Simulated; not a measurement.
# Molecular dynamics of H4NOSi

Input:

```yaml
crystal:
  periodic: [false, false, false]
  atoms:
    - { symbol: "N", position_ang: [-0.831573, 0.687563, -0.44479] }
    - { symbol: Si, position_ang: [0.427217, 0.199281, 0.667138] }
    - { symbol: O, position_ang: [1.164312, -1.161909, 0.046996] }
    - { symbol: H, position_ang: [-0.600809, 1.166114, -1.306591] }
    - { symbol: H, position_ang: [-1.679122, 1.08298, -0.056937] }
    - { symbol: H, position_ang: [-0.279753, -0.031942, 1.97637] }
    - { symbol: H, position_ang: [0.626563, -1.724444, -0.4922] }
magnetization:
  spin_polarized: true
  initial_magnetization: 1
basis:
  gaussian: { orbitals: def2-SVP }
hamiltonian:
  xc: pbe0
  dispersion: d4
md:
  timestep: 0.25
  n_steps: 150
  ensemble: nve
  temperature: 1000.0
  initial_velocities: maxwell_boltzmann
  seed: 831826
```

Command:

```bash
$ dft run input.yaml --threads 1 --pin off --max-ram 2048MiB --backend cpu --events-out ev --progress --plain --runs-dir out
```

It goes on from the last frame of an earlier run, with new velocities.

Output, in part (one step line in 3, the closing report, with atoms numbered from 0):

```
md step     0: t =     0.00 fs  T =  1000.0 K  F+E_penalty+E_count = -11467.60791447 eV  E_kin = 0.646300 eV  conserved = -11466.96161448 eV  (26 SCF iters)
md step     3: t =     0.75 fs  T =   951.5 K  F+E_penalty+E_count = -11467.57635547 eV  E_kin = 0.614934 eV  conserved = -11466.96142148 eV  (26 SCF iters)
md step     6: t =     1.50 fs  T =   884.4 K  F+E_penalty+E_count = -11467.53285237 eV  E_kin = 0.571559 eV  conserved = -11466.96129362 eV  (26 SCF iters)
md step     9: t =     2.25 fs  T =   824.3 K  F+E_penalty+E_count = -11467.49409723 eV  E_kin = 0.532756 eV  conserved = -11466.96134103 eV  (26 SCF iters)
md step    12: t =     3.00 fs  T =   764.4 K  F+E_penalty+E_count = -11467.45544950 eV  E_kin = 0.494041 eV  conserved = -11466.96140834 eV  (26 SCF iters)
md step    15: t =     3.75 fs  T =   691.8 K  F+E_penalty+E_count = -11467.40848060 eV  E_kin = 0.447094 eV  conserved = -11466.96138703 eV  (25 SCF iters)
md step    18: t =     4.50 fs  T =   609.8 K  F+E_penalty+E_count = -11467.35543599 eV  E_kin = 0.394118 eV  conserved = -11466.96131759 eV  (25 SCF iters)
md step    21: t =     5.25 fs  T =   532.8 K  F+E_penalty+E_count = -11467.30560738 eV  E_kin = 0.344352 eV  conserved = -11466.96125491 eV  (25 SCF iters)
md step    24: t =     6.00 fs  T =   474.5 K  F+E_penalty+E_count = -11467.26789527 eV  E_kin = 0.306673 eV  conserved = -11466.96122188 eV  (25 SCF iters)
md step    27: t =     6.75 fs  T =   441.4 K  F+E_penalty+E_count = -11467.24655384 eV  E_kin = 0.285302 eV  conserved = -11466.96125200 eV  (25 SCF iters)
md step    30: t =     7.50 fs  T =   426.2 K  F+E_penalty+E_count = -11467.23682283 eV  E_kin = 0.275468 eV  conserved = -11466.96135528 eV  (26 SCF iters)
md step    33: t =     8.25 fs  T =   408.0 K  F+E_penalty+E_count = -11467.22510379 eV  E_kin = 0.263674 eV  conserved = -11466.96142971 eV  (27 SCF iters)
md step    36: t =     9.00 fs  T =   373.0 K  F+E_penalty+E_count = -11467.20241691 eV  E_kin = 0.241050 eV  conserved = -11466.96136701 eV  (25 SCF iters)
md step    39: t =     9.75 fs  T =   332.9 K  F+E_penalty+E_count = -11467.17645643 eV  E_kin = 0.215182 eV  conserved = -11466.96127450 eV  (26 SCF iters)
md step    42: t =    10.50 fs  T =   305.0 K  F+E_penalty+E_count = -11467.15844484 eV  E_kin = 0.197140 eV  conserved = -11466.96130457 eV  (27 SCF iters)
md step    45: t =    11.25 fs  T =   285.4 K  F+E_penalty+E_count = -11467.14578875 eV  E_kin = 0.184430 eV  conserved = -11466.96135864 eV  (25 SCF iters)
md step    48: t =    12.00 fs  T =   265.3 K  F+E_penalty+E_count = -11467.13279029 eV  E_kin = 0.171485 eV  conserved = -11466.96130563 eV  (25 SCF iters)
md step    51: t =    12.75 fs  T =   255.4 K  F+E_penalty+E_count = -11467.12630092 eV  E_kin = 0.165095 eV  conserved = -11466.96120620 eV  (25 SCF iters)
md step    54: t =    13.50 fs  T =   275.3 K  F+E_penalty+E_count = -11467.13910857 eV  E_kin = 0.177930 eV  conserved = -11466.96117890 eV  (26 SCF iters)
md step    57: t =    14.25 fs  T =   330.6 K  F+E_penalty+E_count = -11467.17489146 eV  E_kin = 0.213641 eV  conserved = -11466.96125022 eV  (25 SCF iters)
md step    60: t =    15.00 fs  T =   406.4 K  F+E_penalty+E_count = -11467.22403544 eV  E_kin = 0.262674 eV  conserved = -11466.96136185 eV  (25 SCF iters)
md step    63: t =    15.75 fs  T =   479.0 K  F+E_penalty+E_count = -11467.27099942 eV  E_kin = 0.309557 eV  conserved = -11466.96144250 eV  (25 SCF iters)
md step    66: t =    16.50 fs  T =   530.3 K  F+E_penalty+E_count = -11467.30419950 eV  E_kin = 0.342752 eV  conserved = -11466.96144736 eV  (26 SCF iters)
md step    69: t =    17.25 fs  T =   559.2 K  F+E_penalty+E_count = -11467.32276069 eV  E_kin = 0.361395 eV  conserved = -11466.96136532 eV  (26 SCF iters)
md step    72: t =    18.00 fs  T =   581.7 K  F+E_penalty+E_count = -11467.33720752 eV  E_kin = 0.375925 eV  conserved = -11466.96128207 eV  (26 SCF iters)
md step    75: t =    18.75 fs  T =   613.0 K  F+E_penalty+E_count = -11467.35753338 eV  E_kin = 0.396206 eV  conserved = -11466.96132741 eV  (26 SCF iters)
md step    78: t =    19.50 fs  T =   644.9 K  F+E_penalty+E_count = -11467.37822019 eV  E_kin = 0.416784 eV  conserved = -11466.96143650 eV  (25 SCF iters)
md step    81: t =    20.25 fs  T =   657.3 K  F+E_penalty+E_count = -11467.38623645 eV  E_kin = 0.424800 eV  conserved = -11466.96143654 eV  (26 SCF iters)
md step    84: t =    21.00 fs  T =   650.6 K  F+E_penalty+E_count = -11467.38180622 eV  E_kin = 0.420483 eV  conserved = -11466.96132284 eV  (25 SCF iters)
md step    87: t =    21.75 fs  T =   647.5 K  F+E_penalty+E_count = -11467.37972485 eV  E_kin = 0.418499 eV  conserved = -11466.96122622 eV  (25 SCF iters)
md step    90: t =    22.50 fs  T =   667.8 K  F+E_penalty+E_count = -11467.39287028 eV  E_kin = 0.431628 eV  conserved = -11466.96124233 eV  (25 SCF iters)
md step    93: t =    23.25 fs  T =   708.2 K  F+E_penalty+E_count = -11467.41907776 eV  E_kin = 0.457711 eV  conserved = -11466.96136716 eV  (25 SCF iters)
md step    96: t =    24.00 fs  T =   742.6 K  F+E_penalty+E_count = -11467.44144522 eV  E_kin = 0.479930 eV  conserved = -11466.96151496 eV  (25 SCF iters)
md step    99: t =    24.75 fs  T =   740.7 K  F+E_penalty+E_count = -11467.44025319 eV  E_kin = 0.478684 eV  conserved = -11466.96156914 eV  (25 SCF iters)
md step   102: t =    25.50 fs  T =   692.3 K  F+E_penalty+E_count = -11467.40890046 eV  E_kin = 0.447436 eV  conserved = -11466.96146424 eV  (25 SCF iters)
md step   105: t =    26.25 fs  T =   619.8 K  F+E_penalty+E_count = -11467.36183730 eV  E_kin = 0.400553 eV  conserved = -11466.96128435 eV  (25 SCF iters)
md step   108: t =    27.00 fs  T =   559.0 K  F+E_penalty+E_count = -11467.32254431 eV  E_kin = 0.361313 eV  conserved = -11466.96123139 eV  (27 SCF iters)
md step   111: t =    27.75 fs  T =   520.9 K  F+E_penalty+E_count = -11467.29803106 eV  E_kin = 0.336674 eV  conserved = -11466.96135696 eV  (25 SCF iters)
md step   114: t =    28.50 fs  T =   482.1 K  F+E_penalty+E_count = -11467.27305795 eV  E_kin = 0.311601 eV  conserved = -11466.96145731 eV  (25 SCF iters)
md step   117: t =    29.25 fs  T =   423.2 K  F+E_penalty+E_count = -11467.23493206 eV  E_kin = 0.273540 eV  conserved = -11466.96139174 eV  (25 SCF iters)
md step   120: t =    30.00 fs  T =   356.8 K  F+E_penalty+E_count = -11467.19184888 eV  E_kin = 0.230606 eV  conserved = -11466.96124262 eV  (25 SCF iters)
md step   123: t =    30.75 fs  T =   313.1 K  F+E_penalty+E_count = -11467.16353728 eV  E_kin = 0.202384 eV  conserved = -11466.96115361 eV  (25 SCF iters)
md step   126: t =    31.50 fs  T =   310.9 K  F+E_penalty+E_count = -11467.16211354 eV  E_kin = 0.200919 eV  conserved = -11466.96119419 eV  (25 SCF iters)
md step   129: t =    32.25 fs  T =   341.3 K  F+E_penalty+E_count = -11467.18192069 eV  E_kin = 0.220581 eV  conserved = -11466.96133999 eV  (26 SCF iters)
md step   132: t =    33.00 fs  T =   373.5 K  F+E_penalty+E_count = -11467.20287128 eV  E_kin = 0.241385 eV  conserved = -11466.96148625 eV  (26 SCF iters)
md step   135: t =    33.75 fs  T =   377.5 K  F+E_penalty+E_count = -11467.20543905 eV  E_kin = 0.243951 eV  conserved = -11466.96148794 eV  (26 SCF iters)
md step   138: t =    34.50 fs  T =   353.6 K  F+E_penalty+E_count = -11467.18981835 eV  E_kin = 0.228519 eV  conserved = -11466.96129886 eV  (26 SCF iters)
md step   141: t =    35.25 fs  T =   339.4 K  F+E_penalty+E_count = -11467.18047270 eV  E_kin = 0.219362 eV  conserved = -11466.96111078 eV  (25 SCF iters)
md step   144: t =    36.00 fs  T =   370.8 K  F+E_penalty+E_count = -11467.20078899 eV  E_kin = 0.239619 eV  conserved = -11466.96117031 eV  (26 SCF iters)
md step   147: t =    36.75 fs  T =   436.1 K  F+E_penalty+E_count = -11467.24326743 eV  E_kin = 0.281872 eV  conserved = -11466.96139565 eV  (25 SCF iters)
md step   150: t =    37.50 fs  T =   491.8 K  F+E_penalty+E_count = -11467.27937682 eV  E_kin = 0.317870 eV  conserved = -11466.96150649 eV  (27 SCF iters)
Total energy: -11467.27940065 eV, -421.4147451728 hartree
Atom 0 at    -0.823540     0.604204    -0.391565 Å, force    -0.942545     1.246182    -0.631256 eV/Å
Atom 1 at     0.430781     0.227441     0.677739 Å, force     0.138605    -0.842155     1.222877 eV/Å
Atom 2 at     1.089204    -1.168093     0.019800 Å, force     0.180089    -0.210455     0.514220 eV/Å
Atom 3 at    -0.637795     0.549723    -1.382360 Å, force    -0.044227     0.076778    -0.384520 eV/Å
Atom 4 at    -1.188910     1.533430    -0.166955 Å, force    -0.347181    -0.189523    -0.302782 eV/Å
Atom 5 at    -0.462520     0.038913     1.976675 Å, force     1.031884    -0.169132    -0.549077 eV/Å
Atom 6 at     1.337316    -1.157440    -0.910059 Å, force    -0.016625     0.088305     0.130538 eV/Å
Dipole moment:     0.020215     0.348441    -0.494171 e Å
```

The run went to its last step. The conserved energy stayed within 0.074 meV per atom of its start (net change 0.015 meV per atom), so the integration is sound. A run of 0.037 ps of so small a system gives no equilibrium averages.

The same pairs are bonded in the first frame and the last. Pairs count as bonded within 1.25 times the sum of covalent radii (0.12 Å more for H–H).

Last frame:

```xyz
7
Properties=species:S:1:pos:R:3
N -0.824 0.604 -0.392
Si 0.431 0.227 0.678
O 1.089 -1.168 0.020
H -0.638 0.550 -1.382
H -1.189 1.533 -0.167
H -0.463 0.039 1.977
H 1.337 -1.157 -0.910
```

Run time: 5.7 min on 1 thread of AMD EPYC 7R43 64-Core Processor (Zen 3), on a shared host, peak memory 0.17 GiB.
